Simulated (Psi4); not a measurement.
# H2OSi (oxosilane), step by step

Aim: a structure relaxation (B3LYP-D4/6-311G**), then vibrational wavenumbers of H2OSi (oxosilane). The job is set up through an ASE script.

Program for the calculation: Psi4 1.11.

## 1. The system as given

The species is H2OSi (4 atoms), typed as a singlet with charge 0. SMILES: `O=[SiH2]`. Geometry: relaxed at PBE0-D4/def2-TZVP. The run starts from this shape.

Bond lengths: O1–Si2 1.516 Å, Si2–H3 1.485 Å, Si2–H4 1.486 Å. Angles: O1–Si2–H3 124.0°, O1–Si2–H4 124.0°, H3–Si2–H4 111.9°.

## 2. A geometry optimisation at B3LYP-D4/6-311G(d,p) (density fitting) (run 1)

h2osi.xyz reads:

```xyz
4
H2OSi
O     -0.283200     0.413500     1.469500
Si    -0.006700     0.009800     0.034900
H      0.439900    -1.346000    -0.376200
H     -0.150000     0.922700    -1.128300
```

run_ase.py reads:

```python
import numpy as np
from ase.calculators.psi4 import Psi4
from ase.io import read
from ase.optimize import BFGS

mol = read('h2osi.xyz')
calc = Psi4(atoms=mol, method='b3lyp-d4', basis='6-311G**', memory='1600MB', num_threads=1, charge=0, multiplicity=1, label='h2osi', reference='rks')
mol.calc = calc

opt = BFGS(mol)
done = opt.run(fmax=0.05, steps=60)
print('converged:', done)
for s, p in zip(mol.symbols, mol.positions):
    print(f'{s:2s} {p[0]:12.6f} {p[1]:12.6f} {p[2]:12.6f}')
```

Run with:

```bash
$ python run_ase.py
```

h2osi.dat (excerpt; [...] marks lines left out):

```text
[...]
  Running in c1 symmetry.
[...]
  Nuclear repulsion =   52.185226391276181
[...]
  Multiplicity = 1
[...]
  Nalpha       = 12
  Nbeta        = 12
[...]
    Number of basis functions: 56
[...]
   @DF-RKS iter   1:  -365.66758872631004   -2.40714e-01   1.55440e-02 ADIIS/DIIS
[...]
   @DF-RKS iter  11:  -365.95168368895253   -5.00222e-12   3.48805e-09 DIIS
[...]
    Orbital Energies [Eh]
    ---------------------
    Doubly Occupied:
       1A    -66.144559     2A    -19.089970     3A     -5.318625
       4A     -3.681444     5A     -3.674155     6A     -3.674052
       7A     -0.931498     8A     -0.531214     9A     -0.402636
      10A     -0.358379    11A     -0.324172    12A     -0.291490
[...]
  @DF-RKS Final Energy:  -365.95168368895253
   => Energetics <=
    Nuclear Repulsion Energy =             52.1852263912761813
    One-Electron Energy =                -609.9732456259785067
    Two-Electron Energy =                 216.2684746747348186
    DFT Exchange-Correlation Energy =     -24.4294631925130545
    Empirical Dispersion Energy =          -0.0026759364718947
    VV10 Nonlocal Energy =                  0.0000000000000000
    Total Energy =                       -365.9516836889525280
[...]
 Multipole Moments:
 ------------------------------------------------------------------------------------
     Multipole            Electronic (a.u.)      Nuclear  (a.u.)        Total (a.u.)
 ------------------------------------------------------------------------------------
 L = 1.  Multiply by 2.5417464519 to convert [e a0] to [Debye]
 Dipole X            :         -0.1962969            0.4530971            0.2568003
 Dipole Y            :          0.2867148           -0.6616227           -0.3749079
 Dipole Z            :          1.0189618           -2.3513224           -1.3323606
 Magnitude           :                                                    1.4077241
[...]
  -Total Gradient:
     Atom            X                  Y                   Z
    ------   -----------------  -----------------  -----------------
       1        0.000054790872    -0.000082067429    -0.000289642291
       2        0.000175798267    -0.000254955299    -0.000886050042
       3       -0.000078490336     0.000032320500     0.000620258200
       4       -0.000146727545     0.000296857314     0.000527559641
[...]
```

The script printed:

```text
Step     Time          Energy          fmax
BFGS:    0 17:59:26    -9958.048262        0.713884
BFGS:    1 17:59:28    -9958.050335        0.558054
BFGS:    2 17:59:30    -9958.052531        0.048265
converged: True
O     -0.284419     0.415282     1.475837
Si    -0.005702     0.008352     0.029653
H      0.439917    -1.345812    -0.376853
H     -0.149803     0.922188    -1.128704
```

Wall time 7.5 s (1 thread of Intel Xeon 6975P-C (Granite Rapids), shared host); peak memory 0.37 GiB.

Step by step:

| step | energy from the first frame kept (eV) | largest force (eV/Å) |
| --- | --- | --- |
| 0 | 0.0000 | 0.7139 |
| 1 | -0.0021 | 0.5581 |
| 2 | -0.0043 | 0.0483 |

After the run. Bond lengths: O1–Si2 1.528 Å, Si2–H3 1.482 Å, Si2–H4 1.482 Å. Angles: O1–Si2–H3 123.9°, O1–Si2–H4 123.9°, H3–Si2–H4 112.2°.

## 3. The harmonic vibrations at B3LYP-D4/6-311G(d,p) (density fitting) (run 2)

h2osi.xyz reads:

```xyz
4
H2OSi
O     -0.284607     0.415551     1.476848
Si    -0.005890     0.008620     0.030664
H      0.439729    -1.345544    -0.375842
H     -0.149991     0.922457    -1.127693
```

run_ase.py reads:

```python
import numpy as np
from ase.calculators.psi4 import Psi4
from ase.io import read
from ase.vibrations import Vibrations

mol = read('h2osi.xyz')
calc = Psi4(atoms=mol, method='b3lyp-d4', basis='6-311G**', memory='1600MB', num_threads=1, charge=0, multiplicity=1, label='calc', reference='rks')
mol.calc = calc

vib = Vibrations(mol, delta=0.005)
vib.run()
vib.summary()
```

Run with:

```bash
$ python run_ase.py
```

calc.dat (excerpt; [...] marks lines left out):

```text
[...]
  Running in c1 symmetry.
[...]
  Nuclear repulsion =   52.201492482725179
[...]
  Multiplicity = 1
[...]
  Nalpha       = 12
  Nbeta        = 12
[...]
    Number of basis functions: 56
[...]
   @DF-RKS iter   1:  -365.66757520836319   -2.39920e-01   1.55444e-02 ADIIS/DIIS
[...]
   @DF-RKS iter  11:  -365.95167321812460   -4.43379e-12   3.45832e-09 DIIS
[...]
    Orbital Energies [Eh]
    ---------------------
    Doubly Occupied:
       1A    -66.144274     2A    -19.089809     3A     -5.318417
       4A     -3.681231     5A     -3.673939     6A     -3.673843
       7A     -0.931365     8A     -0.531480     9A     -0.402952
      10A     -0.358253    11A     -0.324059    12A     -0.291381
[...]
  @DF-RKS Final Energy:  -365.95167321812460
   => Energetics <=
    Nuclear Repulsion Energy =             52.2014924827251789
    One-Electron Energy =                -610.0075773456661636
    Two-Electron Energy =                 216.2873451059486456
    DFT Exchange-Correlation Energy =     -24.4302572361981554
    Empirical Dispersion Energy =          -0.0026762249340591
    VV10 Nonlocal Energy =                  0.0000000000000000
    Total Energy =                       -365.9516732181245970
[...]
 Multipole Moments:
 ------------------------------------------------------------------------------------
     Multipole            Electronic (a.u.)      Nuclear  (a.u.)        Total (a.u.)
 ------------------------------------------------------------------------------------
 L = 1.  Multiply by 2.5417464519 to convert [e a0] to [Debye]
 Dipole X            :         -0.1963212            0.4530965            0.2567753
 Dipole Y            :          0.2872072           -0.6616229           -0.3744157
 Dipole Z            :          1.0121339           -2.3468436           -1.3347097
 Magnitude           :                                                    1.4098123
[...]
  -Total Gradient:
     Atom            X                  Y                   Z
    ------   -----------------  -----------------  -----------------
       1        0.000054227578    -0.000014371196    -0.000384640438
       2        0.000070065609     0.000429755593    -0.002003146916
       3       -0.000070442409     0.000013872916     0.000671204465
       4       -0.000048554842    -0.000436842333     0.001688792893
[...]
```

On the terminal:

```text
---------------------
  #    meV     cm^-1
---------------------
  0    3.4i     27.4i
  1    2.8i     22.8i
  2    0.0       0.1
  3    0.0       0.2
  4    0.0       0.3
  5    5.0      40.3
  6   87.6     706.9
  7   87.9     708.8
  8  126.5    1020.6
  9  150.8    1216.0
 10  276.6    2230.9
 11  278.7    2248.0
---------------------
Zero-point energy: 0.507 eV
```

Run time: 42 s. Hardware: 1 thread of Intel Xeon 6975P-C (Granite Rapids), shared host; peak memory 0.65 GiB.

## 4. Outcome

```
                                         quantity          value
run 1, B3LYP-D4/6-311G**: total energy at the end  -365.95168 Eh
          run 1, B3LYP-D4/6-311G**: dipole moment         3.58 D
            run 1, B3LYP-D4/6-311G**: HOMO energy       -7.93 eV
            run 1, B3LYP-D4/6-311G**: LUMO energy       -2.27 eV
          run 1, B3LYP-D4/6-311G**: HOMO–LUMO gap        5.66 eV
      run 1, B3LYP-D4/6-311G**: dispersion energy   -7.03 kJ/mol
```

The optimisation (run 1, B3LYP-D4/6-311G**) took 2 steps and changed the energy by -0.004 eV.
